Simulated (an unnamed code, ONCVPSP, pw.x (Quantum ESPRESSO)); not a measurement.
# Equation-of-state test of one ONCV potential (copper (Cu))

- Element: copper (Cu)
- Generator: ONCVPSP 4.0.1.1 (patched build)
- Type: optimised norm-conserving Vanderbilt (ONCV)
- Functional: PBE
- Relativity: scalar-relativistic
- Frozen core: [Ne]
- Valence charge: 19
- Reference configuration: 3s2 3p6 3d10 4s0.75 4p0.25
- Partial waves: 3s+4s: rc 1.00 bohr, ncon 5, nbas 10, qcut 12.5 1/bohr, 2 projectors; 3p+4p: rc 1.25 bohr, ncon 4, nbas 7, qcut 10.4 1/bohr, 2 projectors; 3d: rc 1.45 bohr, ncon 4, nbas 9, qcut 12.4 1/bohr, 1 projector
- Local potential: polynomial inside 0.85 bohr (lpopt 5, dvloc0 0 Ha)
- Core correction: Teter function, fcfact 2, rcfact 1.5

Atomic tests: cutoffs needed: 62 Ha and 71 Ha (the cutoffs (Ha) at which the residual kinetic energy of the hardest occupied pseudo-wave falls to 1 and 0.1 mHa per electron); ghost test: no bound ghost flagged; no localised positive-energy state flagged; configuration tests: 1 of 4 tests not solved or not reliable.

Crystal test: fcc Cu in pw.x 7.5, no spin, 15³ k-points, Fermi–Dirac smearing 0.01 Ry, cutoffs 165/660 Ry. The reference is all-electron LAPW (unnamed code) with the same functional, mesh and smearing; V0 and B0 come from Birch–Murnaghan fits to the pressures at five volumes. Errors are pseudo minus all-electron; Δ is the rms difference of the E(V) curves that follow from these fits, minima aligned, over ±6 % about the mean V0. Mesh and smearing are coarse, so the numbers serve the comparison and aren't converged zero-temperature values; the lattice is a test structure that the element need not adopt.

All-electron: a0 = 3.629 Å (V0 = 11.95 Å³/atom), B0 = 140.8 GPa.

Q: How far does the potential miss the all-electron equation of state?

A: mean pressure error (GPa): +87.41. The pressure does not cross zero within the volumes sampled, so no fit is given. This is a poor potential for the solid. Atomic configuration tests: 1 of 4 tests not solved or not reliable.

```csv
V (Å³/atom),P all-electron (GPa),P pseudo (GPa)
11.403,7.47,135.19
11.703,3.14,111.48
12.003,-0.58,86.54
12.303,-3.78,62.82
12.603,-6.53,40.73
```

Q: At the middle volume, how do free energy and pressure move when the wave cutoff is lowered (ecutrho kept at four times it)?

A:

```csv
cutoff (Ry),shift of F (meV/atom),shift of P (GPa)
74,+19030.5,-1148.14
99,+1485.4,-144.85
132,+31.9,-4.50
```

Run time: one of the runs behind this, made with ONCVPSP, took 4 s of wall time on one thread of Arm Neoverse V2. Launch command: `oncvpsp.x < Cu.dat > Cu.out`. The machine was shared with other jobs.
